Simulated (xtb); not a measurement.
**C4H7F (SMILES C=CCCF) at GFN2-xTB**

What is the energy change on altering one bond length of C4H7F at GFN2-xTB? 

The calculation is run with xtb 6.7.1.

4 further runs of the same task are left out: 1 that didn't finish, 3 set aside as unsound or not needed.

## (1) The molecule

C4H7F has 12 atoms, charge 0, and is taken as a singlet. As SMILES, `C=CCCF`. The shape is that of a PBE0-D4/def2-TZVP optimisation. This is one conformer, not always the lowest.

Bond lengths: C1–C2 1.325 Å, C2–C3 1.493 Å, C3–C4 1.513 Å, C4–F5 1.386 Å, C1–H6 1.084 Å, C1–H7 1.086 Å, C2–H8 1.087 Å, C3–H9 1.096 Å, C3–H10 1.095 Å, C4–H11 1.094 Å, C4–H12 1.094 Å. Some angles: C1–C2–C3 124.6°, C2–C3–C4 113.0°, C3–C4–F5 110.1°, C1–C2–H8 119.5°, C3–C2–H8 115.9°, C2–C1–H6 121.6°, C2–C1–H7 121.5°, C2–C3–H9 110.1°, C2–C3–H10 110.2°, C4–C3–H9 107.9°.

## (2) Energy and forces at GFN2-xTB

Input file .CHRG:

```
0
```

Input file .UHF:

```
0
```

Input file coord:

```
$coord
     -1.693761525502      2.954964741077      1.638014604826  c
     -1.218873350384      0.529312287508      1.234936022443  c
      1.253455338464     -0.493974408977      0.342040428557  c
      1.037270669807     -1.972874074109     -2.095139354373  c
     -0.461471119634     -4.089367333690     -1.734390637182  f
     -3.530197373413      3.595581897325      2.279387651524  h
     -0.257380698174      4.392290431468      1.349075480370  h
     -2.703253221277     -0.856990797518      1.545606997331  h
      2.063958873316     -1.749508446179      1.777287420211  h
      2.600641092710      1.048420053942      0.046676235278  h
      2.892414806352     -2.624451641880     -2.733866784496  h
      0.162894391943     -0.837337645822     -3.585377376252  h
$end
```

Run with:

```
$ xtb coord --grad --json --parallel 1 > run.log
```

What it wrote, shortened:

```text
* xtb version 6.7.1
[...]
          :  # basis functions                  27          :
[...]
          :  # electrons                        30          :
[...]
          :  Hamiltonian                  GFN2-xTB          :
[...]
          :  net charge                          0          :
          :  unpaired electrons                  0          :
[...]
   *** convergence criteria satisfied after 10 iterations ***
[...]
         ::                     SUMMARY                     ::
         :::::::::::::::::::::::::::::::::::::::::::::::::::::
         :: total energy             -16.828428836274 Eh    ::
         :: gradient norm              0.020989686787 Eh/a0 ::
         :: HOMO-LUMO gap              5.372037002307 eV    ::
         ::.................................................::
         :: SCC energy               -17.035497825313 Eh    ::
         :: -> isotropic ES            0.015802796755 Eh    ::
         :: -> anisotropic ES          0.001871871481 Eh    ::
         :: -> anisotropic XC          0.004796099426 Eh    ::
         :: -> dispersion             -0.005486562215 Eh    ::
         :: repulsion energy           0.207068989039 Eh    ::
         :: add. restraining           0.000000000000 Eh    ::
         :: total charge              -0.000000000000 e     ::
         :::::::::::::::::::::::::::::::::::::::::::::::::::::
[...]
        15        2.0000           -0.4085466             -11.1171 (HOMO)
        16                         -0.2111278              -5.7451 (LUMO)
[...]
     #   Z          covCN         q      C6AA      α(0)
     1   6          2.835    -0.094    30.343     9.027
     2   6          2.886    -0.026    28.650     8.775
     3   6          3.806    -0.063    21.704     6.632
     4   6          3.610     0.111    19.239     6.334
     5   9          0.783    -0.258    11.852     4.067
     6   1          0.925     0.041     2.441     2.443
     7   1          0.925     0.036     2.502     2.473
     8   1          0.925     0.049     2.338     2.391
     9   1          0.924     0.060     2.203     2.321
    10   1          0.924     0.046     2.376     2.410
    11   1          0.924     0.049     2.335     2.389
    12   1          0.924     0.050     2.317     2.381
[...]
     #   Z sym  total        # sym  WBO       # sym  WBO       # sym  WBO
 ---------------------------------------------------------------------------
     1   6      3.991 --     2      1.981     6      0.977     7      0.975
     2   6      3.990 --     1      1.981     3      1.026     8      0.965
     3   6      3.995 --     2      1.026     4      0.996    10      0.970
                             9      0.958
     4   6      3.903 --     3      0.996    12      0.972    11      0.971
                             5      0.934
     5   9      0.993 --     4      0.934
     6   1      0.998 --     1      0.977
     7   1      0.999 --     1      0.975
     8   1      0.998 --     2      0.965
     9   1      0.996 --     3      0.958
    10   1      0.998 --     3      0.970
    11   1      0.997 --     4      0.971
[...]
molecular dipole:
                 x           y           z       tot (Debye)
 q only:        0.453       0.613       0.019
   full:        0.559       0.679      -0.047       2.239
molecular quadrupole (traceless):
[...]
          | TOTAL ENERGY              -16.828428836274 Eh   |
          | GRADIENT NORM               0.020989686787 Eh/α |
          | HOMO-LUMO GAP               5.372037002307 eV   |
           -------------------------------------------------
[...]
```

Standard error:

```text
normal termination of xtb
```

Wall time 0.026 s (1 thread of Arm Neoverse V1, shared host).

## (3) The distorted shape: the energy at GFN2-xTB

Input file detailed.inp:

```
$scc
   maxiterations=50
$end
```

Input file input.sdf:

```

     RDKit          3D

 12 11  0  0  0  0  0  0  0  0999 V2000
   -1.2234    1.6991    0.9849 C   0  0  0  0  0  0  0  0  0  0  0  0
   -0.9721    0.4155    0.7716 C   0  0  0  0  0  0  0  0  0  0  0  0
    0.6633   -0.2614    0.1810 C   0  0  0  0  0  0  0  0  0  0  0  0
    0.5489   -1.0440   -1.1087 C   0  0  0  0  0  0  0  0  0  0  0  0
   -0.2442   -2.1640   -0.9178 F   0  0  0  0  0  0  0  0  0  0  0  0
   -2.1952    2.0381    1.3243 H   0  0  0  0  0  0  0  0  0  0  0  0
   -0.4633    2.4597    0.8320 H   0  0  0  0  0  0  0  0  0  0  0  0
   -1.7576   -0.3181    0.9360 H   0  0  0  0  0  0  0  0  0  0  0  0
    1.0922   -0.9258    0.9405 H   0  0  0  0  0  0  0  0  0  0  0  0
    1.3762    0.5548    0.0247 H   0  0  0  0  0  0  0  0  0  0  0  0
    1.5306   -1.3888   -1.4467 H   0  0  0  0  0  0  0  0  0  0  0  0
    0.0862   -0.4431   -1.8973 H   0  0  0  0  0  0  0  0  0  0  0  0
  2  1  2  0
  3  2  1  0
  4  3  1  0
  5  4  1  0
  6  1  1  0
  7  1  1  0
  8  2  1  0
  9  3  1  0
 10  3  1  0
 11  4  1  0
 12  4  1  0
M  END
$$$$
```

Run with:

```
$ xtb -I detailed.inp --gfn2 --cma -v --scc -u 0 -P 1 -- input.sdf | tee input.out
```

What it wrote, shortened:

```text
* xtb version 6.7.1
[...]
          :  # basis functions                  27          :
[...]
          :  # electrons                        30          :
[...]
          :  Hamiltonian                  GFN2-xTB          :
[...]
          :  net charge                          0          :
          :  unpaired electrons                  0          :
[...]
   *** convergence criteria satisfied after 10 iterations ***
[...]
         ::                     SUMMARY                     ::
         :::::::::::::::::::::::::::::::::::::::::::::::::::::
         :: total energy             -16.781348752898 Eh    ::
         :: gradient norm              0.099200352030 Eh/a0 ::
         :: HOMO-LUMO gap              5.517107135242 eV    ::
         ::.................................................::
         :: HOMO orbital eigv.       -11.333564765720 eV    ::
         :: LUMO orbital eigv.        -5.816457630478 eV    ::
         ::.................................................::
         :: SCC energy               -16.972494824142 Eh    ::
         :: -> isotropic ES            0.015824010334 Eh    ::
         :: -> anisotropic ES          0.002407357144 Eh    ::
         :: -> anisotropic XC          0.006297622644 Eh    ::
         :: -> dispersion             -0.005238876346 Eh    ::
         :: repulsion energy           0.191146071244 Eh    ::
         :: add. restraining           0.000000000000 Eh    ::
         :: total charge              -0.000000000000 e     ::
[...]
        15        2.0000           -0.4165008             -11.3336 (HOMO)
        16                         -0.2137509              -5.8165 (LUMO)
[...]
molecular dipole:
                 x           y           z       tot (Debye)
 q only:       -0.550      -0.564       0.135
   full:       -0.551      -0.703       0.195       2.324
molecular quadrupole (traceless):
[...]
          | TOTAL ENERGY              -16.781348752898 Eh   |
          | GRADIENT NORM               0.099200352030 Eh/α |
          | HOMO-LUMO GAP               5.517107135242 eV   |
           -------------------------------------------------
[...]
```

Standard error:

```text
normal termination of xtb
```

Wall time 0.022 s (1 thread of Arm Neoverse V1, shared host).

## (4) Outcome

Level: GFN2-xTB.

| quantity | value |
| --- | --- |
| first shape: total energy | -16.82843 Eh |
| first shape: dipole moment | 2.24 D |
| first shape: HOMO energy | -11.12 eV |
| first shape: LUMO energy | -5.75 eV |
| first shape: HOMO–LUMO gap | 5.37 eV |
| first shape: dispersion energy | -14.40 kJ/mol |
| first shape: largest force on an atom | 0.575 eV/Å |
| first shape: mean polarisability (D4 model) | 51.6 bohr³ |
| distorted shape: total energy | -16.78135 Eh |
| distorted shape: dipole moment | 2.32 D |
| distorted shape: HOMO energy | -11.33 eV |
| distorted shape: LUMO energy | -5.82 eV |
| distorted shape: HOMO–LUMO gap | 5.52 eV |
| distorted shape: dispersion energy | -13.75 kJ/mol |
| distorted shape: mean polarisability (D4 model) | 51.9 bohr³ |
| energy change with the C2–C3 bond stretched from 1.493 to 1.866 Å | 1.281 eV |

With the C2–C3 bond stretched from 1.493 to 1.866 Å the energy rises by 1.28 eV (30 kcal/mol). The first shape isn't relaxed at this level, so the change isn't measured from a minimum. The largest force (first shape) is 0.57 eV/Å: the shape isn't a stationary point for this species at this level. Mulliken charges (first shape) run from -0.26 on F5 to +0.11 on C4.
